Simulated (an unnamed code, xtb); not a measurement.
## C4H9Cl: which of two conformers lies lower

Structure a is `CC[C@H](C)Cl`, a singlet and structure b is `CC[C@H](C)Cl`, a singlet. Both are isolated molecules in the gas phase, relaxed with B3LYP-D3(BJ)/def2-SVP.

a (Å):

```xyz
14

C    -1.5331   -0.4067    1.1509
C    -0.9790    0.3757   -0.0413
C     0.4892    0.7652    0.1179
C     0.7743    1.7254    1.2608
Cl    1.0653    1.5231   -1.4451
H    -0.9327   -1.3096    1.3526
H    -2.5657   -0.7330    0.9529
H    -1.5497    0.1969    2.0716
H    -1.0755   -0.2262   -0.9587
H    -1.5692    1.2930   -0.2078
H     1.1039   -0.1417    0.2235
H     0.5167    1.2587    2.2250
H     0.1815    2.6468    1.1501
H     1.8384    1.9993    1.2863
```

b (Å):

| atom | x (Å) | y (Å) | z (Å) |
| --- | --- | --- | --- |
| C | 0.6035 | 1.4890 | 1.5888 |
| C | 0.7676 | 1.7184 | 0.0893 |
| C | 0.5563 | 0.4790 | -0.7736 |
| C | 0.8167 | 0.7172 | -2.2513 |
| Cl | -1.1583 | -0.1378 | -0.5710 |
| H | 0.7868 | 2.4166 | 2.1524 |
| H | -0.4136 | 1.1404 | 1.8206 |
| H | 1.3116 | 0.7272 | 1.9550 |
| H | 0.0772 | 2.5065 | -0.2573 |
| H | 1.7889 | 2.0834 | -0.1242 |
| H | 1.1833 | -0.3462 | -0.4031 |
| H | 0.1599 | 1.5114 | -2.6383 |
| H | 0.6385 | -0.1951 | -2.8379 |
| H | 1.8638 | 1.0294 | -2.4002 |

Which of the two would you expect CCSD(T)/def2-SVP + ΔMP2/def2-TZVPP electronic energies to favour?

Too close to call at this level: CCSD(T)/def2-SVP + ΔMP2/def2-TZVPP gives E(b) − E(a) = −2.46 kJ/mol.

How the difference moves with the method:

| level | geometry | E(b) − E(a) (kJ/mol) | departure from the last row (kJ/mol) | job, with rough time for the two |
| --- | --- | --- | --- | --- |
| B3LYP-D3(BJ)/def2-SVP | B3LYP-D3(BJ)/def2-SVP | −4.35 | −1.90 | optimisation, 32 s |
| HF/def2-SVP | B3LYP-D3(BJ)/def2-SVP | −4.20 | −1.74 | part of the CCSD(T) run |
| MP2/def2-SVP | B3LYP-D3(BJ)/def2-SVP | −3.54 | −1.08 | part of the CCSD(T) run |
| CCSD(T)/def2-SVP | B3LYP-D3(BJ)/def2-SVP | −3.65 | −1.19 | single point |
| CCSD(T)/def2-SVP + ΔMP2/def2-TZVPP | B3LYP-D3(BJ)/def2-SVP | −2.46 |  | single point, 51 s |

The largest departure from CCSD(T)/def2-SVP + ΔMP2/def2-TZVPP is that of B3LYP-D3(BJ)/def2-SVP, 1.90 kJ/mol. Levels run at GFN2-xTB geometries aren't shown. The last row adds to CCSD(T) the change of the MP2 difference between the two basis sets, here +1.19 kJ/mol.

With harmonic frequencies from B3LYP-D3(BJ)/def2-SVP (ideal gas, rigid rotor, one conformer each, 298.15 K, 1 atm): the zero-point term adds −0.16 kJ/mol; ΔH is −2.72 and ΔG −2.29 kJ/mol.

The correlated steps freeze 9 core orbitals. Codes used: unnamed code; the last row on 2 threads of Arm Neoverse V2 on a shared host.
